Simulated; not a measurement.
Species: sum formula SiNH2Cl3, net charge 0, singlet state. 
Geometry from a B3LYP-D3(BJ)/def2-TZVP optimisation:
```xyz
7

Si     0.2708     0.0417     0.0361
Cl    -0.1595    -1.3078    -1.4515
Cl    -0.5275    -0.7021     1.7626
Cl    -0.6134     1.8065    -0.4882
N      1.9125     0.3281     0.2928
H      2.4852    -0.3360     0.7888
H      2.4424     0.9139    -0.3326
```


Wanted: enthalpy of formation at 298 K (from the atomisation energy, B3LYP-D3(BJ)/def2-TZVP harmonic zero-point and thermal terms from the program, and the atoms' enthalpies of formation in the G2/97 table, which holds older values for B and Si; no spin-orbit terms, and no core term in the frozen-core levels), in kJ/mol. Cores are frozen in the correlated levels unless marked. UHF or UKS for open shells. Spin-orbit coupling is left out. No relativistic terms. The coupled-cluster limit lacks core correlation, which all-electron functionals hold. CBS marks a two-point X^-3 extrapolation of the correlation energy; Hartree-Fock from the larger set. [CCSD(T)-MP2]/basis is that difference in the basis named.

```json
[
 {"level": "r2SCAN/def2-TZVPD", "program": "unnamed code", "enthalpy of formation at 298 K (kJ/mol)": "-609.2", "minus last row": "9.2"},
 {"level": "B97M-V/def2-TZVPD", "program": "unnamed code", "enthalpy of formation at 298 K (kJ/mol)": "-635.4", "minus last row": "-17.0"},
 {"level": "BHLYP-D3(BJ)/def2-TZVPD", "program": "unnamed code + dftd3", "enthalpy of formation at 298 K (kJ/mol)": "-517.9", "minus last row": "100.5"},
 {"level": "BHLYP-D4/def2-TZVPD", "program": "unnamed code + dftd4", "enthalpy of formation at 298 K (kJ/mol)": "-515.8", "minus last row": "102.6"},
 {"level": "CAM-B3LYP-D4/def2-TZVPD", "program": "unnamed code + dftd4", "enthalpy of formation at 298 K (kJ/mol)": "-586.9", "minus last row": "31.5"},
 {"level": "LC-wPBE-D4/def2-TZVPD", "program": "unnamed code + dftd4", "enthalpy of formation at 298 K (kJ/mol)": "-605.8", "minus last row": "12.6"},
 {"level": "RI-MP2/cc-pV(Q+d)Z", "program": "unnamed code", "enthalpy of formation at 298 K (kJ/mol)": "-660.5", "minus last row": "-42.1"},
 {"level": "RI-MP2/CBS(cc-pV(T+d)Z,cc-pV(Q+d)Z)", "program": "unnamed code", "enthalpy of formation at 298 K (kJ/mol)": "-703.0", "minus last row": "-84.6"},
 {"level": "CCSD/aug-cc-pV(T+d)Z", "program": "unnamed code", "enthalpy of formation at 298 K (kJ/mol)": "-482.6", "minus last row": "135.8"},
 {"level": "RI-MP2/CBS(aug-cc-pV(T+d)Z,aug-cc-pV(Q+d)Z)+[CCSD(T)-MP2]/aug-cc-pV(T+d)Z", "program": "unnamed code", "enthalpy of formation at 298 K (kJ/mol)": "-618.4", "minus last row": "0.0"}
]
```
